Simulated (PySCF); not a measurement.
Molecule: `InChI=1S/C3H8FN/c1-3(5)2-4/h3H,2,5H2,1H3/t3-/m0/s1`.

Bonds (- single, = double, # triple, : aromatic): C1-C2, C2-N3, C2-C4, C4-F5. C1 carries H6, H7, H8; C2 carries H9; N3 carries H10, H11; C4 carries H12, H13. Stereochemistry as in C[C@H](N)CF. H13 is pro-R; H12 is pro-S.

Coordinates of the point at 0° (Å):
```xyz
13

C    -1.066   -0.742   -0.348
C    -0.005    0.000    0.482
N    -0.254    1.422    0.613
C     1.396   -0.227   -0.136
F     2.041    0.952   -0.400
H    -2.047   -0.627    0.110
H    -0.835   -1.803   -0.403
H    -1.106   -0.338   -1.358
H    -0.012   -0.410    1.499
H    -1.185    1.586    0.978
H    -0.173    1.888   -0.284
H     2.045   -0.788    0.542
H     1.323   -0.754   -1.094
```

The dihedral N3–C2–C4–F5 is held at the listed angle and the rest relaxed with GFN2-xTB; GIAO PBE0/pcSseg-1 (PySCF 2.14, gas phase, non-relativistic), single atoms without averaging; energies are PBE0/pcSseg-1 single points on these structures.

Chemical shifts δ = σref − σ; 15N vs NH3; 13C and 1H vs TMS; CFCl3 for 19F, all at this level.

(1) How do the shifts follow the torsion?

(2) Weight the points by Boltzmann factors at 298 K (these energies, one coordinate only). How far do the averages lie from the lowest point?

Answers

(1) 
```tsv
angle (°)	E rel. (kcal/mol)	N3	C4	F5	H7	H8	H11	H12	H13
0	7.3	46.1	87.6	-262.8	0.96	0.82	0.69	5.04	4.16
30	5.2	49.0	88.2	-250.5	0.86	0.45	0.28	4.90	4.11
60	2.7	52.3	90.7	-241.2	0.94	0.49	0.07	4.68	4.21
90	4.0	56.9	94.8	-236.0	1.23	0.71	0.19	4.55	4.49
120	5.1	59.1	97.9	-238.7	1.58	0.82	0.33	4.48	4.85
150	2.4	52.9	94.7	-249.5	1.74	0.65	0.13	4.28	4.93
180	0.5	49.0	90.6	-253.4	1.79	0.50	-0.14	3.95	4.95
210	2.6	54.6	89.5	-250.3	1.66	0.77	-0.06	3.96	5.08
240	4.4	60.7	91.7	-257.1	1.42	1.10	0.50	4.50	5.11
270	1.7	56.4	92.9	-268.8	1.24	1.42	0.98	4.91	4.84
300	0.0	49.2	90.8	-276.3	1.09	1.59	1.24	4.97	4.55
330	3.9	45.2	88.5	-275.5	1.04	1.34	1.14	4.99	4.36
```

(2) N3 49.5 (lowest point 49.2), C4 90.9 (lowest point 90.8), F5 -269.1 (lowest point -276.3), H7 1.30 (lowest point 1.09), H8 1.27 (lowest point 1.59), H11 0.83 (lowest point 1.24), H12 4.67 (lowest point 4.97), H13 4.68 (lowest point 4.55) ppm. The lowest point, 300°, carries 66 % of the weight. A 30° grid can miss a minimum, and energy differences under about 1 kcal/mol are within the error of this level. Unscaled 19F shifts carry errors that often reach 10 to 50 ppm.

Time and hardware: 10 timed runs behind this (PBE0/pcSseg-1 NMR shielding; inputs of 13 atoms) needed 6.8 to 17 s of wall time each (median 8.9 s), on one thread (processor not recorded).
